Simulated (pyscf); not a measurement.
`[SiH3][O][SiH2][AsH2]` → `[SiH3][O][AsH2]` + `[SiH2]` [singlet], a 1,1-elimination (singlet surface; As–Si, O–Si broken, As–O formed). Single points on ωB97X-D3(BJ)/def2-SVP structures (PySCF, gas phase). Energies in kcal/mol from the reactant's lowest minimum found.

Small-basis levels: PySCF, no dispersion term, spherical d functions. AM1 to PM7: differences of heats of formation from MOPAC, which are fitted to 298 K values and so differ in kind from electronic energies by zero-point and thermal terms. Cost: rough CPU time at the saddle relative to B3LYP/6-31G*+LANL2DZ, from one job on a shared machine.

```
level                    barrier  reaction energy        cost
-----------------------  -------  ---------------  ----------
MP2/6-31G*+LANL2DZ          71.5            +87.5        0.10
PBE/6-31G*+LANL2DZ          65.8            +92.1           1
B3LYP/6-31G*+LANL2DZ        70.6            +87.7           1
M06-2X/6-31G*+LANL2DZ       68.9            +89.4           3
B3LYP/6-311+G**+LANL2DZ     69.8            +87.4           2
B3LYP/def2-SVP              69.2            +86.8           1
PM3                         44.1            +91.6           –
ωB97M-D3(BJ)/def2-TZVP      74.7            +90.6           –
```

Against the last row the barrier runs from -30.7 (PM3) to -3.3 kcal/mol (MP2/6-31G*+LANL2DZ). ωB97M-D3(BJ)/def2-TZVP has limits of its own. On the product side the descent ends in an adduct with a O–Si contact, 24.1 kcal/mol under the separated species and 3.1 kcal/mol under the saddle at ωB97X-D3(BJ)/def2-TZVP. At ωB97M-D3(BJ) the saddle lies under the separated products, which points to a path from their complex (located at ωB97X-D3(BJ) alone), and parting the products costs more than the saddle. What is counted as broken (O–Si) persists as a longer contact in the product adduct; parting that adduct is a step of its own. At ωB97X-D3(BJ)/def2-TZVP the barrier from the zero used here is 77.8 kcal/mol. The same reactants have a lower exit, to •H₂Si–O–SiH₃ + AsH₂• (no saddle counted: cutting one bond costs +69.4 kcal/mol at ωB97M-D3(BJ)/def2-TZVP, against +74.7 kcal/mol here). H₃Si–O–AsH₂ lies 10.7 kcal/mol over its isomer HO–SiH₂–AsH₂ (electronic energy, ωB97M-D3(BJ)/def2-TZVP). One saddle was located; it need not be the lowest between these sides. In the def2 sets elements up to Kr have no core potential.
